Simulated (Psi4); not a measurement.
# BH (SMILES [BH]) at CAM-B3LYP/cc-pVDZ (sweep point 4)

Wanted: a structure relaxation of BH. 

The results are computed with Psi4 1.11.

## 1. The structure to begin with

BH: 2 atoms, total charge 0, spin state singlet. SMILES: `[BH]`. The bond length is the measured one. The run starts from this shape.

Bond lengths: B1–H2 1.232 Å.

## 2. A structure relaxation at CAM-B3LYP/cc-pVDZ (sweep point 4)

The input, input.dat:

```
memory 1600 MB

molecule m {
  B      0.000000     0.000000     0.000000
  H      0.000000     0.000000     1.232400
  units angstrom
  symmetry c1
}

set basis cc-pVDZ
set puream true
set scf_type pk
set dft_radial_points 50
set dft_spherical_points 194
set g_convergence gau_tight
set geom_maxiter 50

optimize('cam-b3lyp')
```

Command:

```bash
$ psi4 -i input.dat -o output.dat -n 1
```

output.dat:

```text
Psi4 1.11 release

gradient() will perform analytic gradient computation.

   => Loading Basis Set <=

    Name: CC-PVDZ
    Role: ORBITAL
    Keyword: BASIS

         ---------------------------------------------------------
                                   SCF
                              RKS Reference
                        1 Threads,   1525 MiB Core
         ---------------------------------------------------------

  ==> Geometry <==

    Molecular point group: c1
    Full point group: C_inf_v

    Geometry (in Angstrom), charge = 0, multiplicity = 1:

       Center              X                  Y                   Z               Mass
    ------------   -----------------  -----------------  -----------------  -----------------
         B            0.000000000000     0.000000000000    -0.103356086618    11.009305360000
         H            0.000000000000     0.000000000000     1.129043913382     1.007825032230

  Running in c1 symmetry.

  Rotational constants: A = ************  B =     12.02123  C =     12.02123 [cm^-1]
  Rotational constants: A = ************  B = 360387.34701  C = 360387.34701 [MHz]
  Nuclear repulsion =    2.146937725860111

  Charge       = 0
  Multiplicity = 1
  Electrons    = 6
  Nalpha       = 3
  Nbeta        = 3

  ==> Algorithm <==

  SCF Algorithm Type is PK.
  DIIS enabled.
  MOM disabled.
  Fractional occupation disabled.
  Guess Type is SAD.
  Energy threshold   = 1.00e-08
  Density threshold  = 1.00e-08
  Integral threshold = 1.00e-12

  ==> Primary Basis <==

  Basis Set: CC-PVDZ
    Blend: CC-PVDZ
    Number of shells: 9
    Number of basis functions: 19
    Number of Cartesian functions: 20
    Spherical Harmonics?: true
    Max angular momentum: 2

  ==> DFT Potential <==

   => LibXC <=

    Version 7.1.2

   => Composite Functional: CAM-B3LYP <=

    CAM-B3LYP Hyb-GGA Exchange-Correlation Functional

    Deriv               =              1
    GGA                 =           TRUE
    Meta                =          FALSE

    Exchange Hybrid     =           TRUE
    MP2 Hybrid          =          FALSE

   => Exchange Functionals <=

    0.3500         Becke 88 [omega = 0.3300]
    0.4600   Short-range recipe for B88 functional - erf [omega = 0.3300]

   => Exact (HF) Exchange <=

    0.4600            HF,LR [omega = 0.3300]
    0.1900               HF

   => Correlation Functionals <=

    0.1900   Vosko, Wilk & Nusair (VWN5)
    0.8100   Lee, Yang & Parr

   => LibXC Density Thresholds  <==

    XC_HYB_GGA_XC_CAM_B3LYP:  1.00E-14

   => Molecular Quadrature <=

    Radial Scheme          =       TREUTLER
    Pruning Scheme         =           NONE
    Nuclear Scheme         =       TREUTLER

    Blocking Scheme        =         OCTREE
    BS radius alpha        =              1
    Pruning alpha          =              1
    Radial Points          =             50
    Spherical Points       =            194
    Total Points           =          18973
    Total Blocks           =            185
    Max Points             =            254
    Max Functions          =             19
    Weights Tolerance      =       1.00E-15

  ==> Integral Setup <==

  Using in-core PK algorithm.
   Calculation information:
      Number of atoms:                   2
      Number of AO shells:               9
      Number of primitives:             27
      Number of atomic orbitals:        20
      Number of basis functions:        19

      Integral cutoff                 1.00e-12
      Number of threads:                 1

  Performing in-core PK
  Using 54435 doubles for integral storage.
  We computed 1035 shell quartets total.
  Whereas there are 1035 unique shell quartets.

  Computing range-separated integrals for PK
  We computed 1035 wK shell quartets total.
  Whereas there are 1035 wK unique shell quartets.

  ==> DiskJK: Disk-Based J/K Matrices <==

    J tasked:                  Yes
    K tasked:                  Yes
    wK tasked:                 Yes
    Omega:               3.300E-01
    Memory [MiB]:             1133
    Schwarz Cutoff:          1E-12

  Cached 100.0% of DFT collocation blocks in 0.011 [GiB].

  Minimum eigenvalue in the overlap matrix is 2.6798380306E-02.
  Reciprocal condition number of the overlap matrix is 8.6356116520E-03.
    Using symmetric orthogonalization.

  ==> Pre-Iterations <==

  SCF Guess: Superposition of Atomic Densities via on-the-fly atomic UHF (no occupation information).

   -------------------------
    Irrep   Nso     Nmo
   -------------------------
     A         19      19
   -------------------------
    Total      19      19
   -------------------------

  ==> Iterations <==

                        Total Energy        Delta E     RMS |[F,P]|

   @RKS iter SAD:   -24.75032573972733   -2.47503e+01   0.00000e+00
   @RKS iter   1:   -25.26033099279113   -5.10005e-01   3.40451e-03 DIIS/ADIIS
   @RKS iter   2:   -25.26440720016473   -4.07621e-03   6.42899e-04 DIIS/ADIIS
   @RKS iter   3:   -25.26452033229403   -1.13132e-04   9.55451e-05 DIIS
   @RKS iter   4:   -25.26452381074915   -3.47846e-06   1.29209e-05 DIIS
   @RKS iter   5:   -25.26452387107797   -6.03288e-08   8.91939e-07 DIIS
   @RKS iter   6:   -25.26452387152621   -4.48246e-10   1.27603e-07 DIIS
   @RKS iter   7:   -25.26452387153558   -9.37206e-12   1.94958e-08 DIIS
   @RKS iter   8:   -25.26452387153583   -2.41585e-13   6.32645e-10 DIIS
  Energy and wave function converged.

  ==> Post-Iterations <==

   Electrons on quadrature grid:
      Ntotal   =    6.0000001429 ; deviation = 1.429e-07

    Orbital Energies [Eh]
    ---------------------

    Doubly Occupied:

       1A     -6.918351     2A     -0.553224     3A     -0.291836

[... 9 lines left out ...]
    Final Occupation by Irrep:
[... 9 lines left out ...]
    Nuclear Repulsion Energy =              2.1469377258601106
[... 1 line left out ...]
    Two-Electron Energy =                  12.8522694025748514
[... 1 line left out ...]
    Empirical Dispersion Energy =           0.0000000000000000
[... 1 line left out ...]
    Total Energy =                        -25.2645238715358254
[... 15 lines left out ...]
 Dipole Y            :         -0.0000000            0.0000000           -0.0000000
[... 60 lines left out ...]
    Weights Tolerance      =       1.00E-15
[... 35 lines left out ...]
	Measures of convergence in internal coordinates in au.
[... 6 lines left out ...]
	  Convergence Criteria              o    1.50e-05 *    1.00e-05 *    6.00e-05 *    4.00e-05 *~
[... 110 lines left out ...]
                        Total Energy        Delta E     RMS |[F,P]|
[... 2 lines left out ...]
   @RKS iter   1:   -25.26465466085246   -3.52786e-03   1.24334e-04 DIIS/ADIIS
[... 1 line left out ...]
   @RKS iter   3:   -25.26466000927525   -1.67022e-07   3.68317e-06 DIIS
[... 1 line left out ...]
   @RKS iter   5:   -25.26466001602114   -3.52955e-10   6.91718e-08 DIIS
[... 1 line left out ...]
  Energy and wave function converged.
[... 12 lines left out ...]
  @RKS Final Energy:   -25.26466001602386
[... 4 lines left out ...]
    One-Electron Energy =                 -37.1719767834853840
[... 1 line left out ...]
    DFT Exchange-Correlation Energy =      -3.0313491103539882
[... 1 line left out ...]
    VV10 Nonlocal Energy =                  0.0000000000000000
[... 15 lines left out ...]
 Dipole X            :         -0.0000000            0.0000000           -0.0000000
[... 1 line left out ...]
 Dipole Z            :         -0.5765136            1.1737143            0.5972007
[... 73 lines left out ...]
	                                 ==> Convergence Check <==
[... 6 lines left out ...]
	   Step    Total Energy     Delta E     Max Force     RMS Force      Max Disp      RMS Disp
[... 62 lines left out ...]
    Weights Tolerance      =       1.00E-15
[... 20 lines left out ...]
   @RKS iter   0:   -25.26432640479673   -2.52643e+01   8.43863e-05
[... 1 line left out ...]
   @RKS iter   2:   -25.26466107056062   -4.55127e-08   2.23536e-06 DIIS
[... 1 line left out ...]
   @RKS iter   4:   -25.26466107207791   -5.51346e-11   6.88087e-08 DIIS
[... 1 line left out ...]
  Energy and wave function converged.
[... 12 lines left out ...]
  @RKS Final Energy:   -25.26466107208097
[... 4 lines left out ...]
    One-Electron Energy =                 -37.1667370004252859
[... 1 line left out ...]
    DFT Exchange-Correlation Energy =      -3.0310187464548126
[... 1 line left out ...]
    VV10 Nonlocal Energy =                  0.0000000000000000
[... 15 lines left out ...]
 Dipole X            :          0.0000000            0.0000000            0.0000000
[... 1 line left out ...]
 Dipole Z            :         -0.5799565            1.1752709            0.5953143
[... 73 lines left out ...]
	                                 ==> Convergence Check <==
[... 6 lines left out ...]
	   Step    Total Energy     Delta E     Max Force     RMS Force      Max Disp      RMS Disp
[... 62 lines left out ...]
    Weights Tolerance      =       1.00E-15
[... 1 line left out ...]
  ==> DiskJK: Disk-Based J/K Matrices <==

    J tasked:                  Yes
    K tasked:                  Yes
    wK tasked:                 Yes
    Omega:               3.300E-01
    Memory [MiB]:             1133
    Schwarz Cutoff:          1E-12

  Cached 100.0% of DFT collocation blocks in 0.011 [GiB].

  Minimum eigenvalue in the overlap matrix is 2.8045520312E-02.
  Reciprocal condition number of the overlap matrix is 9.0703889642E-03.
    Using symmetric orthogonalization.

  ==> Iterations <==

                        Total Energy        Delta E     RMS |[F,P]|

   @RKS iter   0:   -25.26464507823030   -2.52646e+01   4.02028e-06
   @RKS iter   1:   -25.26466107439174   -1.59962e-05   5.55581e-07 DIIS
   @RKS iter   2:   -25.26466107449552   -1.03782e-10   1.06729e-07 DIIS
   @RKS iter   3:   -25.26466107449885   -3.32889e-12   1.63671e-08 DIIS
   @RKS iter   4:   -25.26466107449901   -1.59872e-13   3.28469e-09 DIIS
  Energy and wave function converged.

  ==> Post-Iterations <==

   Electrons on quadrature grid:
      Ntotal   =    6.0000003028 ; deviation = 3.028e-07

    Orbital Energies [Eh]
    ---------------------

    Doubly Occupied:

       1A     -6.920370     2A     -0.549498     3A     -0.292642

    Virtual:

       4A     -0.036142     5A     -0.036142     6A      0.173018
       7A      0.306072     8A      0.354338     9A      0.354338
      10A      0.430339    11A      0.648618    12A      0.733036
      13A      0.733036    14A      0.770807    15A      0.770808
      16A      1.178172    17A      1.640862    18A      1.640862
      19A      2.169913

    Final Occupation by Irrep:
              A
    DOCC [     3 ]
    NA   [     3 ]
    NB   [     3 ]

  @RKS Final Energy:   -25.26466107449901

   => Energetics <=

    Nuclear Repulsion Energy =              2.1134464650994205
    One-Electron Energy =                 -37.1664873734583026
    Two-Electron Energy =                  12.8193828556048359
    DFT Exchange-Correlation Energy =      -3.0310030217449673
    Empirical Dispersion Energy =           0.0000000000000000
    VV10 Nonlocal Energy =                  0.0000000000000000
    Total Energy =                        -25.2646610744990134

Computation Completed

Properties will be evaluated at   0.000000,   0.000000,   0.000000 [a0]

Properties computed using the SCF density matrix

 Multipole Moments:

 ------------------------------------------------------------------------------------
     Multipole            Electronic (a.u.)      Nuclear  (a.u.)        Total (a.u.)
 ------------------------------------------------------------------------------------

 L = 1.  Multiply by 2.5417464519 to convert [e a0] to [Debye]
 Dipole X            :          0.0000000            0.0000000            0.0000000
 Dipole Y            :         -0.0000000            0.0000000           -0.0000000
 Dipole Z            :         -0.5801209            1.1753451            0.5952242
 Magnitude           :                                                    0.5952242

 ------------------------------------------------------------------------------------

	total time  =          0 seconds =       0.00 minutes

         ------------------------------------------------------------
                                   SCF GRAD
         ------------------------------------------------------------

  ==> Geometry <==

    Molecular point group: c1
    Full point group: C_inf_v

    Geometry (in Angstrom), charge = 0, multiplicity = 1:

       Center              X                  Y                   Z               Mass
    ------------   -----------------  -----------------  -----------------  -----------------
         B            0.000000000000     0.000000000000    -0.104993944830    11.009305360000
         H            0.000000000000     0.000000000000     1.146935591614     1.007825032230

  Nuclear repulsion =    2.113446465099420

   => Molecular Quadrature <=

    Radial Scheme          =       TREUTLER
    Pruning Scheme         =           NONE
    Nuclear Scheme         =       TREUTLER

    Blocking Scheme        =         OCTREE
    BS radius alpha        =              1
    Pruning alpha          =              1
    Radial Points          =             50
    Spherical Points       =            194
    Total Points           =          18973
    Total Blocks           =            185
    Max Points             =            255
    Max Functions          =             19
    Weights Tolerance      =       1.00E-15

  -Total Gradient:
     Atom            X                  Y                   Z
    ------   -----------------  -----------------  -----------------
       1       -0.000000000000     0.000000000000     0.000003294764
       2       -0.000000000000     0.000000000000     0.000000369050

	total time  =          0 seconds =       0.00 minutes

    			-----------------------------------------

    			 OPTKING 3.0: for geometry optimizations

    			        with contributions from

    			-----------------------------------------

	                            ===> Fragment 1 <==

	 Z (Atomic Numbers)          Masses                          Geom
	       5.000000            11.009305          0.00000000  0.00000000 -0.19840980
	       1.000000             1.007825          0.00000000  0.00000000  2.16739415

	 - Coordinate -           - BOHR/RAD -       - ANG/DEG -
	 R(1,2)           =         2.365804           1.251930

	        --- Internal Coordinate Step in ANG or DEG, aJ/ANG or AJ/DEG ---
	-------------------------------------------------------------------------------
	           Coordinate      Previous         Force          Change          New
	           ----------      --------        ------          ------        ------
	               R(1,2)       1.25193        0.00001        0.00000       1.25193
	-------------------------------------------------------------------------------

	                                 ==> Convergence Check <==

	Measures of convergence in internal coordinates in au.

	Criteria marked as inactive (o), active & met (*), and active & unmet ( ).

	----------------------------------------------------------------------------------------------
	   Step    Total Energy     Delta E     Max Force     RMS Force      Max Disp      RMS Disp
	----------------------------------------------------------------------------------------------
	  Convergence Criteria              o    1.50e-05 *    1.00e-05 *    6.00e-05 *    4.00e-05 *
	----------------------------------------------------------------------------------------------
	     4     -25.26466107   -2.42e-09 o    1.46e-06 *    1.46e-06 *    7.15e-06 *    7.15e-06 *  ~
	----------------------------------------------------------------------------------------------

Next Geometry in Ang
	Fragment 1 (Ang)

	    B   0.0000000000   0.0000000000  -0.1049958360
	    H   0.0000000000   0.0000000000   1.1469374828

    Final optimized geometry and variables:
    Molecular point group: c1
    Full point group: C_inf_v

    Geometry (in Angstrom), charge = 0, multiplicity = 1:

    B            0.000000000000     0.000000000000    -0.104993944830
    H            0.000000000000     0.000000000000     1.146935591614

    Psi4 run time: 0:00:02.95

[set-up sections that repeat, and orbital energies of the middle runs, are left out above]
```

On the terminal:

```text
Optimizer: Optimization complete!
```

Wall time 4.2 s (1 thread of AMD EPYC 7B13 (Zen 3), shared host); peak memory 0.25 GiB.

The path in brief:

| step | energy from the first frame kept (eV) | largest force (eV/Å) |
| --- | --- | --- |
| 0 | 0.0000 | 0.3886 |
| 1 | -0.0037 | 0.0332 |
| 2 | -0.0037 | 0.0017 |
| 3 | -0.0037 | 0.0002 |

After the run. Bond lengths: B1–H2 1.252 Å.

## 3. Outcome

At CAM-B3LYP/cc-pVDZ (sweep point 4):

| quantity | value |
| --- | --- |
| total energy at the end | -25.26466 Eh |
| dipole moment | 1.51 D |
| HOMO energy | -7.96 eV |
| LUMO energy | -0.98 eV |
| HOMO–LUMO gap | 6.98 eV |
| bond length | 1.252 Å |

What this shows: At the final geometry: Bond lengths: B1–H2 1.252 Å. The optimisation took 4 steps and changed the energy by -0.004 eV.
